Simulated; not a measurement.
The input, for the program:

```yaml
crystal:
  periodic: [false, false, false]
  atoms:
    - {symbol: C, position_ang: [0.000000, -0.119252, 0.022301]}
    - {symbol: H, position_ang: [0.000000, 0.837080, -1.150132]}
    - {symbol: H, position_ang: [0.000000, 0.583942, 0.884394]}
basis:
  gaussian: {orbitals: STO-3G}
correlation: {active_space: {window: {electrons: 6, orbitals: 5}, fixed_orbitals: true}}
accuracy: high
output: {forces: true}
```

```sh
$ dft run in.yaml --threads 1 --pin off --events-out ev --progress --plain --max-ram 2393MiB
```

Log:

```
92 factors; integrals over basis functions are off by at most 5.4e-9 eV
mean field evaluation 1: about -1041.8729 eV, gradient 8.4e0 eV
mean field evaluation 2: about -1041.8851 eV, gradient 8.3e0 eV
mean field evaluation 4: about -1042.3037 eV, gradient 8.0e-1 eV
mean field evaluation 8: about -1042.3094 eV, gradient 2.2e-6 eV
mean field -1042.30940921 eV, -38.3041642857 hartree, gradient 3.0e-8 eV, S^2 0.000000; 0 other end points of the search recorded, 0 dependent functions left out
reference -1042.30940921 eV, -38.3041642857 hartree; 4, 4 occupied and 3, 3 virtual orbitals, 92 factors
state -1044.03620861 eV, -38.3676229934 hartree
the calculation of the forces begins
mean field evaluation 16: about -1042.3094 eV, gradient 3.0e-8 eV
Total energy: -1044.03620861 eV, -38.3676229934 hartree
Atom 0 at     0.000000    -0.119252     0.022301 Å, force     0.000000     1.769408    -4.250871 eV/Å
Atom 1 at     0.000000     0.837080    -1.150132 Å, force    -0.000000    -2.722892     4.050015 eV/Å
Atom 2 at     0.000000     0.583942     0.884394 Å, force    -0.000000     0.953484     0.200857 eV/Å
Dipole moment:    -0.000000     0.217217     0.095063 e Å
```

Natural occupations: 1.9977 1.9364 1.8936 0.0909 0.0814.

Forces (eV/Å):
```
C    0.000  1.769 -4.251
H    0.000 -2.723  4.050
H    0.000  0.953  0.201
```

Ran on 1 thread of Arm Neoverse V2, shared host: 0.12 s wall, 0.16 GiB peak host memory.
